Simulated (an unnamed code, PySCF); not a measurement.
System: C2H9P2Si (charge 0, doublet). It need not be the lowest isomer of its formula. SMILES: C[Si](C)([PH])P
Structure (B3LYP-D3(BJ)/def2-TZVP (unnamed code) minimum search):
```xyz
14

C     -1.2088    -0.5943    -1.6373
Si     0.0851    -0.1276    -0.3591
C      1.7819     0.0329    -1.1510
P      0.0382    -1.6102     1.3328
P     -0.4819     1.9278     0.4519
H     -1.2587     0.1556    -2.4296
H     -2.1988    -0.6767    -1.1852
H     -0.9674    -1.5563    -2.0943
H      2.0994    -0.9213    -1.5760
H      2.5307     0.3431    -0.4208
H      1.7590     0.7737    -1.9537
H      1.2441    -1.0920     1.8859
H     -1.5925     1.4729     1.2077
H      0.4112     1.8908     1.5533
```
Charge 0, spin multiplicity 2.


Wanted: enthalpy of formation at 298 K (from the atomisation energy, B3LYP-D3(BJ)/def2-TZVP harmonic zero-point and thermal terms from PySCF, and the atoms' enthalpies of formation in the G2/97 table, which holds older values for B and Si; no spin-orbit terms, and no core term in the frozen-core levels), in kcal/mol. Correlated levels leave the core frozen unless marked. UHF or UKS for open shells. Spin-orbit coupling is left out. Non-relativistic. The coupled-cluster limit lacks core correlation, which all-electron functionals hold. Basis-set limits of correlation are two-point, X^-3; Hartree-Fock from the larger set. The bracket is a focal-point correction in the basis named.

```tsv
level	program	enthalpy of formation at 298 K (kcal/mol)	minus last row
BLYP-D3(BJ)/def2-TZVPD	unnamed code + dftd3	3.6	-0.1
r2SCAN-D3(BJ)/def2-TZVPD	unnamed code + dftd3	-1.5	-5.2
r2SCAN0-D4/def2-TZVPD	unnamed code + dftd4	8.6	4.9
wB97X-V/def2-TZVPD	unnamed code	-8.2	-11.9
RPA@PBE/cc-pV(Q+d)Z	unnamed code	53.5	49.8
SCS-MP2/6-31G*	unnamed code	141.1	137.4
SCS-MP2/cc-pV(T+d)Z	unnamed code	32.8	29.1
SCS-MP2/cc-pV(Q+d)Z	unnamed code	10.8	7.1
CCSD/cc-pV(Q+d)Z	unnamed code	31.8	28.1
CCSD(T)/cc-pV(T+d)Z	unnamed code	36.5	32.8
CCSD(T)/cc-pVTZ	unnamed code	40.1	36.4
CCSD(T)/cc-pV(Q+d)Z	unnamed code	16.8	13.1
CCSD(T) with core electrons (1s frozen past Ne)/cc-pwCVTZ	unnamed code	31.8	28.1
RI-MP2/CBS(cc-pV(T+d)Z,cc-pV(Q+d)Z)+[CCSD(T)-MP2]/cc-pV(Q+d)Z	unnamed code	4.1	0.4
CCSD(T)/CBS(cc-pV(T+d)Z,cc-pV(Q+d)Z)	unnamed code	3.7	0.0
```
